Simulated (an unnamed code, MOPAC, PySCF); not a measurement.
CH4 (SMILES C) and C2H4 (SMILES C=C) are pulled apart as rigid monomers along the line of their centres of mass, from the B3LYP-D3(BJ)/def2-TZVP minimum. Starting geometry (charge 0, multiplicity 1):
```xyz
11

C      0.01115    -0.01387    -0.44917
H      0.57466     0.14077     0.46941
H      0.58797     0.34761    -1.29958
H     -0.19266    -1.07662    -0.57515
H     -0.93059     0.53087    -0.39221
C     -0.52129     0.01904     3.25568
C      0.50442     0.00435     4.09371
H     -0.91166    -0.89048     2.81571
H     -1.01205     0.94192     2.97136
H      0.89533     0.91473     4.53195
H      0.99576    -0.91882     4.37653
```

Interaction energies with rigid monomers; basis-set methods are counterpoise corrected unless marked otherwise.

Cores are frozen in the correlated methods. The state reached by AM1 isn't checked.

Run with the unnamed code with Gaussian orbitals; MOPAC for AM1 (differences of heats of formation); PySCF for the dispersion terms. Each number belongs to the level named beside it.

```
H2···C6 (Å)  AM1 (kJ/mol)  PBE-D4/def2-TZVPPD (kJ/mol)  B3LYP-D3(BJ)/def2-TZVPPD (kJ/mol)  PBE0-D4/def2-TZVPPD (kJ/mol)  CCSD/aug-cc-pVDZ (kJ/mol)
-----------  ------------  ---------------------------  ---------------------------------  ----------------------------  -------------------------
2.72                  0.5                         -2.2                               -1.4                          -1.7                        0.5
3.00                  0.5                         -3.2                               -2.3                          -2.8                       -1.3
3.42                  0.3                         -2.6                               -1.8                          -2.3                       -1.4
4.14                  0.0                         -1.2                                [?]                          -1.1                       -0.7
5.30                  [?]                         -0.3                               -0.2                          -0.3                       -0.2
```

Q: Some entries are withheld; supply them.

A: 
- 4.14, B3LYP-D3(BJ)/def2-TZVPPD (kJ/mol): -0.7
- 5.30, AM1 (kJ/mol): 0.0
